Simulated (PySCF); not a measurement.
# FCI/STO-6G run of N2 (nitrogen)

What is the energy change on altering one bond length of N2 (nitrogen) at FCI/STO-6G? 

Program for the calculation: PySCF 2.14.0.

17 further runs of the same task are left out: 6 that didn't finish, 11 set aside as unsound or not needed.

**1. The structure to begin with**

The species is N2 (2 atoms), meant as a singlet with charge 0. SMILES: `N#N`. The coordinates come from a PBE0-D4/def2-TZVP relaxation.

Bond lengths: N1–N2 1.090 Å.

**2. The energy at FCI/STO-6G**

Contents of start.xyz:

```xyz
2

N      0.465500    -0.150300     0.239800
N     -0.465500     0.150300    -0.239800
```

Contents of input.py:

```python
from pyscf import gto, mcscf

molecule = gto.M(
    atom='start.xyz',
    charge=0,
    max_memory=1860,
    basis='sto-6g',
    spin=0,
    verbose=3,
)

hf = molecule.RHF()
hf.conv_tol = 1e-10
hf.kernel()
if not hf.converged:
    hf = hf.newton().run(hf.mo_coeff, hf.mo_occ)

cas = mcscf.CASCI(hf, hf.mo_coeff.shape[-1] - 2, (molecule.nelec[0] - 2, molecule.nelec[1] - 2))  # full CI above the frozen core
cas.fix_spin_(ss=0.0)
cas.kernel()
e_tot = cas.e_tot
print('E = %.10f Eh' % e_tot)
```

The run is started by

```console
$ OMP_NUM_THREADS=1 python input.py
```

Output:

```text
converged SCF energy = -108.539195560113
CASCI E = -108.695163356162  E(CI) = -31.4241607495104  S^2 = 0.0000000
E = -108.6951633562 Eh
```

It took 0.81 s on 1 thread of Intel Xeon 6975P-C (Granite Rapids), shared host; peak memory 0.12 GiB.

**3. The distorted shape, same level**

Contents of job.py:

```python
from pyscf import gto, scf, mcscf

mol = gto.Mole()
mol.atom = [
    ('N', (1.582676, -0.511012, 0.815307)),
    ('N', (-0.465500, 0.150300, -0.239800)),
]
mol.spin = 0
mol.verbose = 3
mol.charge = 0
mol.basis = 'sto-6g'
mol.max_memory = 1860
mol.build()

hf = scf.RHF(mol)
hf.conv_tol = 1e-10
hf.kernel()
if not hf.converged:
    hf = hf.newton().run(hf.mo_coeff, hf.mo_occ)

cas = mcscf.CASCI(hf, hf.mo_coeff.shape[-1] - 2, (mol.nelec[0] - 2, mol.nelec[1] - 2))  # full CI above the frozen core
cas.fix_spin_(ss=0.0)
cas.kernel()
e_tot = cas.e_tot
print(f'total energy: {e_tot:.8f} hartree')
```

The run is started by

```console
$ OMP_NUM_THREADS=1 python job.py
```

Output:

```text
converged SCF energy = -107.715137134052
CASCI E = -108.500853018522  E(CI) = -24.6093360206268  S^2 = 0.0000000
total energy: -108.50085302 hartree
```

Wall time 0.77 s (1 thread of Intel Xeon 6975P-C (Granite Rapids), shared host); peak memory 0.12 GiB.

**4. Summary of results**

At FCI/STO-6G, 2 core orbitals frozen:

| quantity | value |
| --- | --- |
| first shape: total energy | -108.69516 Eh |
| first shape: dipole moment (Hartree–Fock density) | 0.00 D |
| first shape: HOMO energy (Hartree–Fock orbitals) | -14.86 eV |
| first shape: LUMO energy (Hartree–Fock orbitals) | 7.47 eV |
| first shape: HOMO–LUMO gap (Hartree–Fock orbitals) | 22.33 eV |
| first shape: correlation energy (2 core orbitals frozen) | -156.0 mEh |
| distorted shape: total energy | -108.50085 Eh |
| distorted shape: dipole moment (Hartree–Fock density) | 0.00 D |
| distorted shape: HOMO energy (Hartree–Fock orbitals) | -5.31 eV |
| distorted shape: LUMO energy (Hartree–Fock orbitals) | 1.14 eV |
| distorted shape: HOMO–LUMO gap (Hartree–Fock orbitals) | 6.45 eV |
| distorted shape: correlation energy (2 core orbitals frozen) | -785.7 mEh |
| energy change with the N1–N2 bond stretched from 1.090 to 2.397 Å | 5.287 eV |

What this shows: With the N1–N2 bond stretched from 1.090 to 2.397 Å the energy rises by 5.29 eV (510 kJ/mol). The first shape isn't relaxed at this level, so the change isn't measured from a minimum. The minimal basis adds a large error of its own.
